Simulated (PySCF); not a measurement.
hydrogen fluoride, triplet, at the geometry of the source list (a higher spin typed on purpose: for a closed-shell molecule this is an excited state); CISD/3-21G (PySCF).

PySCF was given this input:
```python
from pyscf import gto, scf, ci

mol = gto.M(
    atom='''
F     0.466300    0.000000    0.000000
H    -0.466300    0.000000    0.000000
''',
    basis='3-21g',
    charge=0,
    spin=2,
    verbose=4,
)

mf = scf.UHF(mol)
mf.kernel()

myci = ci.CISD(mf)
myci.kernel()
print('E(CISD) = %.10f' % myci.e_tot)
mf.analyze()
```

### Question
Write the output that PySCF gives for this input, abridged.

### Answer

```
PySCF version 2.14.0

[INPUT] verbose = 4
[INPUT] num. atoms = 2
[INPUT] num. electrons = 10
[INPUT] charge = 0
[INPUT] spin (= nelec alpha-beta = 2S) = 2
[INPUT] symmetry False subgroup None
[INPUT] Mole.unit = angstrom
[INPUT] Symbol           X                Y                Z      unit          X                Y                Z       unit  Magmom
[INPUT]  1 F      0.466300000000   0.000000000000   0.000000000000 AA    0.881179291885   0.000000000000   0.000000000000 Bohr   0.0
[INPUT]  2 H     -0.466300000000   0.000000000000   0.000000000000 AA   -0.881179291885   0.000000000000   0.000000000000 Bohr   0.0

nuclear repulsion = 5.10679272815784
number of shells = 7
number of NR pGTOs = 18
number of NR cGTOs = 11
basis = 3-21g
ecp = {}

******** <class 'pyscf.scf.uhf.UHF'> ********
method = UHF
initial guess = minao
damping factor = 0
level_shift factor = 0
DIIS = <class 'pyscf.scf.diis.CDIIS'>
diis_start_cycle = 1
diis_space = 8
diis_damp = 0
SCF conv_tol = 1e-09
SCF conv_tol_grad = None
SCF max_cycles = 50
direct_scf = True
direct_scf_tol = 1e-13
number electrons alpha = 6  beta = 4
Set gradient conv threshold to 3.16228e-05
init E= -99.2031454053546

cycle= 1 E= -99.1107019154722  delta_E= 0.0924  |g|= 0.239  |ddm|= 2.06
cycle= 2 E= -99.1285937534749  delta_E= -0.0179  |g|= 0.0884  |ddm|= 0.219
cycle= 3 E= -99.1304042875834  delta_E= -0.00181  |g|= 0.0148  |ddm|= 0.0438
cycle= 4 E= -99.1305464351057  delta_E= -0.000142  |g|= 0.00278  |ddm|= 0.0222
cycle= 5 E= -99.1305520257793  delta_E= -5.59e-06  |g|= 0.000448  |ddm|= 0.00467
cycle= 6 E= -99.1305521573092  delta_E= -1.32e-07  |g|= 6.51e-05  |ddm|= 0.000643
cycle= 7 E= -99.1305521606363  delta_E= -3.33e-09  |g|= 1.58e-05  |ddm|= 8.29e-05
cycle= 8 E= -99.1305521608669  delta_E= -2.31e-10  |g|= 2.11e-06  |ddm|= 2.38e-05
Extra cycle  E= -99.1305521608695  delta_E= -2.59e-12  |g|= 8.89e-07  |ddm|= 1.43e-06
converged SCF energy = -99.1305521608695  <S^2> = 2.0014383  2S+1 = 3.0009587

******** <class 'pyscf.ci.ucisd.UCISD'> ********
CISD nocc = (np.int64(6), np.int64(4)), nmo = (11, 11)
max_cycle = 50
direct = 0
conv_tol = 1e-09
max_cycle = 50
max_space = 12
lindep = 0
nroots = 1
Init t2, MP2 energy = -0.0853877734625233
UCISD converged
E(UCISD) = -99.22012028163712  E_corr = -0.08956812076763268
E(CISD) = -99.2201202816
**** SCF Summaries ****
Total Energy =                         -99.130552160869485
Nuclear Repulsion Energy =               5.106792728157839
One-electron Energy =                 -147.695768120987566
Two-electron Energy =                   43.458423231960246
Two-electron Coulomb Energy =           53.820170345654091
DFT Exchange-Correlation Energy =      -10.361747113693845
**** MO energy ****
                             alpha | beta                alpha | beta
MO #1   energy= -26.4057279798278  | -26.342486296504   occ= 1 | 1
MO #2   energy= -1.83996690297894  | -1.60841104643158  occ= 1 | 1
MO #3   energy= -0.973623476049921 | -0.854468242593234 occ= 1 | 1
MO #4   energy= -0.948760398510875 | -0.775862915993312 occ= 1 | 1
MO #5   energy= -0.8475619732719   | 0.00222753195299097 occ= 1 | 0
MO #6   energy= -0.182053731547477 | 0.329138963083468  occ= 1 | 0
MO #7   energy= 1.15569289054919   | 1.26707248954311   occ= 0 | 0
MO #8   energy= 1.93712020247985   | 2.0625887485795    occ= 0 | 0
MO #9   energy= 2.01587456588924   | 2.19111827499888   occ= 0 | 0
MO #10  energy= 2.1768915238174    | 2.24103635922191   occ= 0 | 0
MO #11  energy= 3.4187437517607    | 3.53851889417843   occ= 0 | 0

To work with the spin densities directly, `use mulliken_meta_spin()` only printing them here.

 ** Mulliken spin pop alpha/beta on meta-lowdin orthogonal AOs **
 ** Mulliken Spin Density (per AO)  **
spin_pop of  0 F 1s       -0.00000
spin_pop of  0 F 2s        0.07395
spin_pop of  0 F 3s        0.00493
spin_pop of  0 F 2px       0.10515
spin_pop of  0 F 2py       0.92097
spin_pop of  0 F 2pz       0.07714
spin_pop of  0 F 3px       0.00494
spin_pop of  0 F 3py       0.00132
spin_pop of  0 F 3pz       0.00057
spin_pop of  1 H 1s        0.74593
spin_pop of  1 H 2s        0.06511
 ** Mulliken Spin Density (per atom)  **
spin density of  0 F =      1.18897
spin density of  1 H =      0.81103
 ** Mulliken pop alpha/beta on meta-lowdin orthogonal AOs **
 ** Mulliken pop       alpha | beta **
pop of  0 F 1s        0.99996 | 0.99996
pop of  0 F 2s        0.99193 | 0.91798
pop of  0 F 3s        0.00557 | 0.00064
pop of  0 F 2px       0.97906 | 0.87392
pop of  0 F 2py       0.99867 | 0.07770
pop of  0 F 2pz       0.99934 | 0.92220
pop of  0 F 3px       0.00500 | 0.00006
pop of  0 F 3py       0.00133 | 0.00001
pop of  0 F 3pz       0.00066 | 0.00009
pop of  1 H 1s        0.94783 | 0.20190
pop of  1 H 2s        0.07065 | 0.00555
In total             6.00000 | 4.00000
 ** Mulliken atomic charges   ( Nelec_alpha | Nelec_beta ) **
charge of  0F =      0.22593  (     4.98152      3.79255 )
charge of  1H =     -0.22593  (     1.01848      0.20745 )
Dipole moment(X, Y, Z, Debye):  1.74100, -0.00000,  0.00000
```
